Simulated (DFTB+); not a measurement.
# C3H9PS (trimethylphosphine sulfide): DFTB2

What is the energy change on altering one bond length of C3H9PS (trimethylphosphine sulfide) at DFTB2? 

Program for the calculation: DFTB+ 25.1.

8 further runs of the same task are left out: 8 set aside as unsound or not needed.

## 1. The system as given

C3H9PS: 14 atoms, total charge 0, spin state singlet. As SMILES, `CP(C)(C)=S`. Geometry: relaxed at GFN2-xTB.

Bond lengths: C1–P2 1.838 Å, P2–C3 1.838 Å, P2–C4 1.838 Å, P2–S5 1.939 Å, C1–H6 1.089 Å, C1–H7 1.087 Å, C1–H8 1.089 Å, C3–H9 1.089 Å, C3–H10 1.089 Å, C3–H11 1.088 Å, C4–H12 1.087 Å, C4–H13 1.089 Å, C4–H14 1.089 Å. Some angles: C1–P2–C3 103.9°, C1–P2–C4 103.9°, C1–P2–S5 114.6°, C3–P2–C4 103.9°, C3–P2–S5 114.6°, C4–P2–S5 114.6°, P2–C1–H6 108.2°, P2–C1–H7 111.6°, P2–C1–H8 108.2°, P2–C3–H9 108.2°.

## 2. Energy and forces at DFTB2

The input, mol.xyz:

```xyz
14

C     -1.606850     0.457480     0.169410
P      0.157430     0.465980    -0.345680
C      1.080160     0.343070     1.238830
C      0.398220    -1.180370    -1.126520
S      0.665270     1.968960    -1.461080
H     -1.804890     1.374600     0.722290
H     -1.839060    -0.407430     0.786190
H     -2.224090     0.452720    -0.727950
H      0.924070     1.265310     1.796500
H      2.140980     0.251250     1.009780
H      0.751030    -0.509470     1.828410
H      0.100190    -1.986040    -0.460010
H      1.450210    -1.282340    -1.389370
H     -0.192670    -1.213720    -2.040810
```

The input, dftb_in.hsd:

```
Geometry = xyzFormat {
  <<< "mol.xyz"
}

Hamiltonian = DFTB {
  SCC = Yes
  SlaterKosterFiles = Type2FileNames {
    Prefix = "slakos/"
    Separator = ""
    Suffix = ".spl"
    LowerCaseTypeName = Yes
  }
  MaxAngularMomentum {
    C = "p"
    P = "d"
    S = "d"
    H = "s"
  }
  SCCTolerance = 1e-08
  MaxSCCIterations = 300
  Filling = Fermi {
    Temperature [K] = 300
  }
  SpinPolarisation = Colinear {
    UnpairedElectrons = 0
  }
  SpinConstants {
    ShellResolvedSpin = No
    C = -0.023
    P = -0.015
    S = -0.016
    H = -0.072
  }
}

Analysis {
  PrintForces = Yes
}

Options {
  WriteResultsTag = Yes
}

ParserOptions {
  ParserVersion = 14
}
```

Run with:

```sh
dftb+ > output.log
```

Log:

```text
|  DFTB+ development version (commit: a23bfb2)

Reading input file 'dftb_in.hsd'
Parser version: 14

--------------------------------------------------------------------------------
Reading SK-files:
./slakos/cc.spl
./slakos/cp.spl
./slakos/cs.spl
./slakos/ch.spl
./slakos/pp.spl
./slakos/ps.spl
./slakos/ph.spl
./slakos/ss.spl
./slakos/sh.spl
./slakos/hh.spl
Done.

Processed input in HSD format written to 'dftb_pin.hsd'

Starting initialization...
--------------------------------------------------------------------------------
OpenMP threads:              1
Chosen random seed:          1465074898
Current stacksize:           unlimited
Mode:                        Static calculation
Self consistent charges:     Yes
SCC-tolerance:                 0.100000E-07
Max. scc iterations:                    300
Shell resolved Hubbard:      No
Spin polarisation:           Yes
Nr. of up electrons:            16.000000
Nr. of down electrons:          16.000000
Periodic boundaries:         No
Electronic solver:           Relatively robust
Mixer:                       Broyden mixer
Mixing parameter:                  0.200000
Nr. of chrg. vec. in memory:            300
Max. SCC-cycles:                        300
Electronic temperature:              0.950045E-03 H      0.258520E-01 eV
Initial charges:             Set automatically (system chrg:   0.000E+00)
Included shells:             C:  s, p
                             P:  s, p, d
                             S:  s, p, d
                             H:  s
Spin coupling constants:     C   1(s)-1(s):  -0.230000E-01
                             C   1(s)-2(p):  -0.230000E-01
                             C   2(p)-1(s):  -0.230000E-01
                             C   2(p)-2(p):  -0.230000E-01
                             P   1(s)-1(s):  -0.150000E-01
                             P   1(s)-2(p):  -0.150000E-01
                             P   1(s)-3(d):  -0.150000E-01
                             P   2(p)-1(s):  -0.150000E-01
                             P   2(p)-2(p):  -0.150000E-01
                             P   2(p)-3(d):  -0.150000E-01
                             P   3(d)-1(s):  -0.150000E-01
                             P   3(d)-2(p):  -0.150000E-01
                             P   3(d)-3(d):  -0.150000E-01
                             S   1(s)-1(s):  -0.160000E-01
                             S   1(s)-2(p):  -0.160000E-01
                             S   1(s)-3(d):  -0.160000E-01
                             S   2(p)-1(s):  -0.160000E-01
                             S   2(p)-2(p):  -0.160000E-01
                             S   2(p)-3(d):  -0.160000E-01
                             S   3(d)-1(s):  -0.160000E-01
                             S   3(d)-2(p):  -0.160000E-01
                             S   3(d)-3(d):  -0.160000E-01
                             H   1(s)-1(s):  -0.720000E-01
Extra options:
                             Mulliken analysis
                             Force calculation
Force type                   original

--------------------------------------------------------------------------------

***  Geometry step: 0

 iSCC Total electronic   Diff electronic      SCC error
    1   -0.12963501E+02    0.00000000E+00    0.49939368E+00
    2   -0.12827569E+02   -0.12963501E+02    0.60854053E+00
    3   -0.12983561E+02    0.13593202E+00    0.15656270E+00
    4   -0.12993593E+02   -0.15599188E+00    0.26191258E-01
    5   -0.12993024E+02   -0.10032204E-01    0.45830222E-01
    6   -0.12993881E+02    0.56893277E-03    0.67596153E-02
    7   -0.12993894E+02   -0.85725527E-03    0.26400377E-02
    8   -0.12993895E+02   -0.12932094E-04    0.19205175E-02
    9   -0.12993896E+02   -0.62693193E-06    0.30995066E-03
   10   -0.12993896E+02   -0.11168022E-05    0.78374637E-04
   11   -0.12993896E+02   -0.28722088E-07    0.15717561E-05
   12   -0.12993896E+02   -0.19403625E-08    0.46765969E-06
   13   -0.12993896E+02   -0.66435746E-12    0.39440132E-07
   14   -0.12993896E+02   -0.79936058E-13    0.12348165E-07
   15   -0.12993896E+02   -0.35527137E-14    0.29499070E-09

Total Energy:                      -12.7965200697 H         -348.2110 eV
Extrapolated to 0K:                -12.7965200697 H         -348.2110 eV
Total Mermin free energy:          -12.7965200697 H         -348.2110 eV
Force related energy:              -12.7965200697 H         -348.2110 eV

--------------------------------------------------------------------------------
--------------------------------------------------------------------------------
SCC                                    +       0.02 ( 87.2%)       0.03 ( 91.2%)
--------------------------------------------------------------------------------
Missing                                +       0.00 ( 12.8%)       0.00 (  8.8%)
Total                                  =       0.02 (100.0%)       0.03 (100.0%)
--------------------------------------------------------------------------------
```

detailed.out:

```text
Fermi distribution function

Calculation with static geometry

********************************************************************************
 iSCC Total electronic   Diff electronic      SCC error
   15   -0.12993896E+02   -0.35527137E-14    0.29499070E-09
********************************************************************************

 Total charge:     0.00000000

 Atomic gross charges (e)
 Atom           Charge
    1      -0.26163007
    2       0.32052625
    3      -0.26159543
    4      -0.26163747
    5      -0.30207253
    6       0.08829927
    7       0.07883699
    8       0.08832775
    9       0.08837534
   10       0.08823643
   11       0.07882395
   12       0.07886641
   13       0.08832778
   14       0.08831533

Nr. of electrons (up):     16.00000000
Atom populations (up)
 Atom       Population
    1       2.13081503
    2       2.33973688
    3       2.13079772
    4       2.13081874
    5       3.15103626
    6       0.45585036
    7       0.46058151
    8       0.45583613
    9       0.45581233
   10       0.45588179
   11       0.46058802
   12       0.46056680
   13       0.45583611
   14       0.45584233

l-shell populations (up)
 Atom Sh.   l       Population
    1   1   0       0.64963646
    1   2   1       1.48117857
    2   1   0       0.68819120
    2   2   1       1.29576804
    2   3   2       0.35577764
    3   1   0       0.64962714
    3   2   1       1.48117057
    4   1   0       0.64963170
    4   2   1       1.48118704
    5   1   0       0.91969733
    5   2   1       2.23104288
    5   3   2       0.00029605
    6   1   0       0.45585036
    7   1   0       0.46058151
    8   1   0       0.45583613
    9   1   0       0.45581233
   10   1   0       0.45588179
   11   1   0       0.46058802
   12   1   0       0.46056680
   13   1   0       0.45583611
   14   1   0       0.45584233

Orbital populations (up)
 Atom Sh.   l   m       Population  Label
    1   1   0   0       0.64963646  s
    1   2   1  -1       0.49042223  p_y
    1   2   1   0       0.49134917  p_z
    1   2   1   1       0.49940717  p_x
    2   1   0   0       0.68819120  s
    2   2   1  -1       0.43174902  p_y
    2   2   1   0       0.43189509  p_z
    2   2   1   1       0.43212393  p_x
    2   3   2  -2       0.06650390  d_xy
    2   3   2  -1       0.04747224  d_yz
    2   3   2   0       0.09423692  d_z2
    2   3   2   1       0.06380436  d_xz
    2   3   2   2       0.08376021  d_x2-y2
    3   1   0   0       0.64962714  s
    3   2   1  -1       0.49020701  p_y
    3   2   1   0       0.49478584  p_z
    3   2   1   1       0.49617773  p_x
    4   1   0   0       0.64963170  s
    4   2   1  -1       0.49265867  p_y
    4   2   1   0       0.49511094  p_z
    4   2   1   1       0.49341743  p_x
    5   1   0   0       0.91969733  s
    5   2   1  -1       0.67027402  p_y
    5   2   1   0       0.74434959  p_z
    5   2   1   1       0.81641926  p_x
    5   3   2  -2      -0.00026280  d_xy
    5   3   2  -1      -0.00106019  d_yz
    5   3   2   0       0.00060752  d_z2
    5   3   2   1       0.00045107  d_xz
    5   3   2   2       0.00056045  d_x2-y2
    6   1   0   0       0.45585036  s
    7   1   0   0       0.46058151  s
    8   1   0   0       0.45583613  s
    9   1   0   0       0.45581233  s
   10   1   0   0       0.45588179  s
   11   1   0   0       0.46058802  s
   12   1   0   0       0.46056680  s
   13   1   0   0       0.45583611  s
   14   1   0   0       0.45584233  s

Nr. of electrons (down):     16.00000000
Atom populations (down)
 Atom       Population
    1       2.13081503
    2       2.33973688
    3       2.13079772
    4       2.13081874
    5       3.15103626
    6       0.45585036
    7       0.46058151
    8       0.45583613
    9       0.45581233
   10       0.45588179
   11       0.46058802
   12       0.46056680
   13       0.45583611
   14       0.45584233

l-shell populations (down)
 Atom Sh.   l       Population
    1   1   0       0.64963646
    1   2   1       1.48117857
    2   1   0       0.68819120
    2   2   1       1.29576804
    2   3   2       0.35577764
    3   1   0       0.64962714
    3   2   1       1.48117057
    4   1   0       0.64963170
    4   2   1       1.48118704
    5   1   0       0.91969733
    5   2   1       2.23104288
    5   3   2       0.00029605
    6   1   0       0.45585036
    7   1   0       0.46058151
    8   1   0       0.45583613
    9   1   0       0.45581233
   10   1   0       0.45588179
   11   1   0       0.46058802
   12   1   0       0.46056680
   13   1   0       0.45583611
   14   1   0       0.45584233

Orbital populations (down)
 Atom Sh.   l   m       Population  Label
    1   1   0   0       0.64963646  s
    1   2   1  -1       0.49042223  p_y
    1   2   1   0       0.49134917  p_z
    1   2   1   1       0.49940717  p_x
    2   1   0   0       0.68819120  s
    2   2   1  -1       0.43174902  p_y
    2   2   1   0       0.43189509  p_z
    2   2   1   1       0.43212393  p_x
    2   3   2  -2       0.06650390  d_xy
    2   3   2  -1       0.04747224  d_yz
    2   3   2   0       0.09423692  d_z2
    2   3   2   1       0.06380436  d_xz
    2   3   2   2       0.08376021  d_x2-y2
    3   1   0   0       0.64962714  s
    3   2   1  -1       0.49020701  p_y
    3   2   1   0       0.49478584  p_z
    3   2   1   1       0.49617773  p_x
    4   1   0   0       0.64963170  s
    4   2   1  -1       0.49265867  p_y
    4   2   1   0       0.49511094  p_z
    4   2   1   1       0.49341743  p_x
    5   1   0   0       0.91969733  s
    5   2   1  -1       0.67027402  p_y
    5   2   1   0       0.74434959  p_z
    5   2   1   1       0.81641926  p_x
    5   3   2  -2      -0.00026280  d_xy
    5   3   2  -1      -0.00106019  d_yz
    5   3   2   0       0.00060752  d_z2
    5   3   2   1       0.00045107  d_xz
    5   3   2   2       0.00056045  d_x2-y2
    6   1   0   0       0.45585036  s
    7   1   0   0       0.46058151  s
    8   1   0   0       0.45583613  s
    9   1   0   0       0.45581233  s
   10   1   0   0       0.45588179  s
   11   1   0   0       0.46058802  s
   12   1   0   0       0.46056680  s
   13   1   0   0       0.45583611  s
   14   1   0   0       0.45584233  s

Spin  up
Fermi level:                        -0.1240871571 H           -3.3766 eV
Band energy:                        -6.3550609960 H         -172.9300 eV
TS:                                  0.0000000000 H            0.0000 eV
Band free energy (E-TS):            -6.3550609960 H         -172.9300 eV
Extrapolated E(0K):                 -6.3550609960 H         -172.9300 eV
Input / Output electrons (up):     16.0000000000     16.0000000000

Spin  down
Fermi level:                        -0.1240871571 H           -3.3766 eV
Band energy:                        -6.3550609960 H         -172.9300 eV
TS:                                  0.0000000000 H            0.0000 eV
Band free energy (E-TS):            -6.3550609960 H         -172.9300 eV
Extrapolated E(0K):                 -6.3550609960 H         -172.9300 eV
Input / Output electrons (down):     16.0000000000     16.0000000000

Energy H0:                         -13.0063259520 H         -353.9201 eV
Energy SCC:                          0.0124301739 H            0.3382 eV
Energy SPIN:                         0.0000000000 H            0.0000 eV
Total Electronic energy:           -12.9938957781 H         -353.5819 eV
Repulsive energy:                    0.1973757084 H            5.3709 eV
Total energy:                      -12.7965200697 H         -348.2110 eV
Extrapolated to 0:                 -12.7965200697 H         -348.2110 eV
Total Mermin free energy:          -12.7965200697 H         -348.2110 eV
Force related energy:              -12.7965200697 H         -348.2110 eV

Non-constrained calculation

SCC converged

Total Forces
    1      0.004782470834      0.001865583966     -0.002679077590
    2      0.000472942275      0.001510236455     -0.001217759580
    3     -0.001443381640      0.002016571022     -0.005047454203
    4      0.000061143542      0.005849817928      0.000412959940
    5      0.003045795192      0.009017166060     -0.006660369782
    6     -0.005033247445      0.001665846821      0.003219881144
    7     -0.004262989847     -0.002765620221      0.003017619933
    8     -0.006074921838     -0.000751573635     -0.000517357884
    9      0.001552430859      0.001428928506      0.005854227399
   10      0.004700853335     -0.001232391488      0.003752538534
   11      0.000819165363     -0.002899520578      0.004975531177
   12     -0.000474964744     -0.005941555503      0.000581107453
   13      0.003056139266     -0.004973791807     -0.002000733795
   14     -0.001201435154     -0.004789697526     -0.003691112744

Maximal derivative component:        0.901717E-02 au

Dipole moment:   -0.31917896   -0.94491702    0.70129970 au
Dipole moment:   -0.81127205   -2.40173968    1.78252618 Debye
```

Wall time 0.12 s (1 thread of Intel Xeon Platinum 8488C (Sapphire Rapids), shared host).

(Part 1 of 2 ends here.)
